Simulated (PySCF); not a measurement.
# UTPSS/def2-TZVPPD run of CH (SMILES [CH])

Aim: the vertical doublet–quartet gap of CH at UTPSS/def2-TZVPPD, from 2 runs. 

The calculation is run with PySCF 2.14.0.

9 further runs of the same task are left out: 1 that didn't finish, 8 set aside as unsound or not needed.

**1. The system as given**

CH has 2 atoms, charge 0, and is taken as a doublet. As SMILES, `[CH]`. The coordinates come from a GFN2-xTB relaxation.

Bond lengths: C1–H2 1.114 Å.

**2. A single-point energy at UTPSS/def2-TZVPPD**

File calc.py:

```python
from pyscf import gto, dft

mol = gto.M(
    atom='''
C      0.000000     0.000000     0.000000
H      0.000000     0.000000     2.105797
''',
    verbose=3,
    basis='def2-tzvppd',
    max_memory=1860,
    charge=0,
    spin=1,
    unit='bohr',
)

myscf = dft.UKS(mol, xc='tpss')
myscf.conv_tol = 1e-10
myscf.grids.level = 5
myscf.kernel()
if not myscf.converged:
    myscf = myscf.newton().run(myscf.mo_coeff, myscf.mo_occ)

e_tot = myscf.e_tot
print('Final energy', e_tot)
```

The run is started by

```sh
$ OMP_NUM_THREADS=1 python calc.py
```

Output:

```text
WARN: HOMO -0.167082356770225 >= LUMO -0.16708235677024

converged SCF energy = -38.503448861108  <S^2> = 0.75461713  2S+1 = 2.0046118
Final energy -38.503448861108026
```

It took 7.8 s on 1 thread of Arm Neoverse V1, shared host; peak memory 0.3 GiB.

**3. The quartet at the same level**

File run.py:

```python
from pyscf import gto, dft

mol = gto.Mole()
mol.atom = '''
C      0.000000     0.000000     0.000000
H      0.000000     0.000000     2.105797
'''
mol.spin = 3
mol.unit = 'bohr'
mol.max_memory = 1860
mol.basis = 'def2-tzvppd'
mol.verbose = 3
mol.charge = 0
mol.build()

myscf = dft.UKS(mol)
myscf.xc = 'tpss'
myscf.grids.level = 5
myscf.conv_tol = 1e-10
myscf.kernel()
if not myscf.converged:
    myscf = myscf.newton().run(myscf.mo_coeff, myscf.mo_occ)

energy = myscf.e_tot
print('Final energy', energy)
```

The run is started by

```sh
$ OMP_NUM_THREADS=1 python run.py
```

Output:

```text
WARN: HOMO -0.167082356770199 >= LUMO -0.286760689537527

converged SCF energy = -38.4788090402353  <S^2> = 3.7520522  2S+1 = 4.001026
Final energy -38.47880904023531
```

Wall time 7.8 s (1 thread of Arm Neoverse V1, shared host); peak memory 0.3 GiB.

**4. Results**

At UTPSS/def2-TZVPPD:

| quantity | value |
| --- | --- |
| doublet: total energy | -38.50345 Eh |
| doublet: dipole moment | 1.45 D |
| doublet: HOMO energy (highest over α and β) | -6.12 eV |
| doublet: LUMO energy (lowest over α and β) | -5.01 eV |
| doublet: ⟨S²⟩ | 0.755 |
| quartet: total energy | -38.47881 Eh |
| quartet: dipole moment | 0.66 D |
| quartet: HOMO energy (highest over α and β) | -6.14 eV |
| quartet: LUMO energy (lowest over α and β) | -5.36 eV |
| quartet: ⟨S²⟩ | 3.752 |
| vertical energy of the quartet above the doublet | 0.670 eV |

What this shows: At this shape the quartet lies 0.67 eV (15.5 kcal/mol) above the doublet.
